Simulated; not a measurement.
Born–Oppenheimer molecular dynamics of BH4NO (7 atoms, charge 0, multiplicity 1). It starts from a relaxed structure.

These are results of an electronic-structure code, RKS CAM-B3LYP-D4/def2-SVP, not measurements.

```json
{
  "ensemble": "NVT, Langevin thermostat",
  "time step": "0.25 fs",
  "steps asked": "250",
  "set temperature": "200 K",
  "friction": "0.01 /fs",
  "temperature schedule": "62 steps to 200 K, then 188 steps to 600 K",
  "seed": "878041"
}
```

First frame:

```xyz
7
Properties=species:S:1:pos:R:3
B 0.016 -0.046 0.037
N -0.025 -0.044 1.442
H -0.842 -0.264 1.998
H 0.789 0.185 1.995
H 1.048 0.234 -0.525
O -1.051 -0.347 -0.757
H -1.857 -0.565 -0.276
```

**Question.** What does the run give?

**Answer.** The run went to its last step.

```yaml
steps_done: 250
time_covered: 62.5 fs
mean_temperature_over_the_second_half: 200 K
spread_of_the_potential_energy_over_the_second_half: 6.0 meV per atom
mean_potential_energy_of_the_second_half_above_the_start: 16.5 meV per atom
```

The schedule's set-point averaged 467 K over the second half and the system 200 K, so it lags behind the ramp. A run of 0.062 ps of so small a system gives no equilibrium averages.

**Question.** What happens to the structure?

**Answer.** The same pairs are bonded in the first frame and the last. Pairs count as bonded within 1.25 times the sum of covalent radii (0.12 Å more for H–H). The details hang on the random start.

**Question.** How do temperature and energy run in time?

**Answer.** 
```csv
time (fs),T (K),potential energy less start (eV)
0,171,0.000
3,102,0.070
6,110,0.068
9,96,0.085
12,67,0.103
15,53,0.118
18,118,0.055
21,88,0.077
24,106,0.086
27,127,0.074
30,119,0.078
33,122,0.074
36,123,0.066
39,139,0.083
42,144,0.086
45,199,0.078
48,186,0.160
51,265,0.128
54,250,0.145
57,230,0.176
60,332,0.128
```

Run time: 6.5 min on 1 thread of Arm Neoverse V1, on a shared host, peak memory 0.11 GiB.
